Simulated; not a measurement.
Two isomers of C4H6F2: A = `C/C(F)=C/CF`, B = `C/C=C/C(F)F`.

Gas-phase electronic energies from the program, PBE0-D4/def2-TZVP geometries. CCSD(T)/CBS adds triple-zeta CCSD(T) − MP2 to the extrapolated MP2 energy (def2 sets, frozen cores). Double bonds are as drawn, so ΔE can hold a change between cis and trans. Functionals use def2-TZVPP. B3LYP here is the variant with VWN-RPA as its local correlation; programs differ in this. One conformer a species, not always the lowest.

Task: Which is lower in electronic energy at CCSD(T)/CBS, and by how much? (Estimate.)

Result: Computed: B, by 4.5 kcal/mol.

Task: Give E(B) − E(A) in kcal/mol with CCSD(T)/def2-SVP, BLYP-D4, B3LYP-D4, MP2/def2-TZVPP, ωB97M-V, r2SCAN-D4, PBE-D4. (An estimate is asked.)

Result: The calculation gave: CCSD(T)/def2-SVP -6.2, BLYP-D4 -2.9, B3LYP-D4 -3.4, MP2/def2-TZVPP -4.8, ωB97M-V -4.2, r2SCAN-D4 -3.7, PBE-D4 -2.9. None reverses the order clearly.

Task: Does the order hold for the free energy at 298.15 K (harmonic terms from PBE0-D4)? (An estimate is asked.)

Result: Computed: Yes: G(B) − G(A) = -4.3 kcal/mol, for one conformer each.

Largest T1 diagnostic: 0.011.

Leaving LDA and LC-ωPBE aside and taking each functional with its dispersion term where it has one, the values, not all of them listed here, spread over 1.6 kcal/mol, from PBE-QIDH to BLYP-D4. From BLYP to BHLYP (50 % exact exchange), in def2-TZVPP and without D4, E(B) − E(A) moves by −1.5 kcal/mol.

Wall-clock times of runs on species here (12 atoms): BLYP-D4/def2-TZVPP single point (2 runs), 2.1 to 2.2 s each; B3LYP-D4/def2-TZVPP single point (2 runs), 4.8 s each; CCSD(T)/def2-SVP single point (2 runs), 11 s each; CCSD(T)/def2-TZVPP single point (2 runs), 5.3 min each. They ran on 4 threads of Arm Neoverse V1. The hosts were shared, so the times are rough. The program was a development build.
